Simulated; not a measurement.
Calculated with an electronic-structure code (gas phase, PBE0-D4/def2-TZVP geometries, no zero-point term in ΔE). CCSD(T)/CBS is the MP2 limit (def2-TZVPP, def2-QZVPP) plus CCSD(T) − MP2 in def2-TZVPP, frozen cores. This one scheme is used for every species. Functionals use def2-TZVPP. B3LYP here is the variant with VWN-RPA as its local correlation; programs differ in this. One conformer a species, not always the lowest.

Consider the formal exchange of groups at a C–C bond: `C#CC(C)(C)F` + `C=S` → `CC(C)(F)C=S` + `C#C`.

`C#CC(C)(C)F`:

```xyz
13

C     0.872   -2.204   -0.827
C     0.294   -1.249   -0.387
C    -0.382   -0.064    0.142
C     0.355    0.486    1.349
C    -0.579    0.977   -0.945
F    -1.654   -0.455    0.576
H     1.375   -3.057   -1.215
H     1.363    0.796    1.068
H     0.427   -0.277    2.124
H    -0.187    1.347    1.742
H     0.386    1.311   -1.328
H    -1.115    1.833   -0.532
H    -1.156    0.555   -1.768
```

`C=S`:

Cartesian coordinates in Å:
```
C 0.049 -0.005 -0.097
S -0.674 0.072 1.327
H 0.883 -0.681 -0.289
H -0.258 0.614 -0.940
```

`CC(C)(F)C=S`:

Cartesian coordinates in Å:
```
C 1.054 0.637 0.691
C -0.014 0.216 -0.308
C -1.367 -0.004 0.351
F -0.156 1.238 -1.225
C 0.417 -1.045 -0.998
S 0.688 -1.244 -2.563
H 1.221 -0.144 1.435
H 0.729 1.544 1.203
H 1.992 0.838 0.173
H -2.116 -0.249 -0.404
H -1.669 0.909 0.867
H -1.320 -0.817 1.078
H 0.540 -1.879 -0.301
```

`C#C`:

Cartesian coordinates in Å:
```
C 0.406 -0.186 -0.399
C -0.406 0.186 0.399
H 1.128 -0.518 -1.107
H -1.128 0.518 1.107
```

```tsv
level	ΔE (kJ/mol)
r2SCAN-D4	-9.2
PBE0-D4	-6.4
B3LYP-D4	-5.6
ωB97X-V	-6.6
MP2/def2-TZVPP	-8.5
HF/def2-QZVPP	0.2
HF/CBS(def2)	0.2
MP2/CBS(def2)	-10.5
```

**Question.** What does CCSD(T)/CBS give? (Estimate.)

**Answer.** Computed: -8.3 kJ/mol. The listed levels differ from it by -0.9, 1.9, 2.7, 1.7, -0.2, 8.5, 8.5, -2.2 kJ/mol.

Largest T1 diagnostic among the species: 0.016.

In def2-TZVPP, CCSD(T) changes the Hartree–Fock value by −6.3 kJ/mol (the triples alone add −1.3 kJ/mol) and MP2 changes it by −8.5 kJ/mol. The D4 term adds −4.6 kJ/mol with B3LYP and −2.6 kJ/mol with PBE0; it sums over pairs of atoms, weighted by their polarisabilities, and B3LYP, whose exchange is more repulsive, gets the larger term.

CCSD(T)/CBS has its own doubt, a few kJ/mol and more with outer-core shells, so smaller differences from it don't rank the levels.

Wall times of runs on species here (4 to 13 atoms): PBE0-D4/def2-TZVPP single point (4 runs), 0.4 to 2.5 s each on 2 to 4 threads, plus one NVIDIA H100 GPU for one of the runs; wB97X-V/def2-TZVPP single point (4 runs), 0.85 to 4.3 s each on 2 to 4 threads, plus one NVIDIA H100 GPU for one of the runs; PBE0-D4/def2-TZVP relaxation (4 runs), 2.4 to 15 s each on 2 to 4 threads, plus one NVIDIA H100 GPU for one of the runs; CCSD(T)/def2-QZVPP single point (2 runs), 10 to 19 s each on 2 threads. They ran on various AMD EPYC, Arm Neoverse and Intel Xeon processors (where recorded). Some hosts and some GPUs were shared, so the times are rough. The program was a development build.
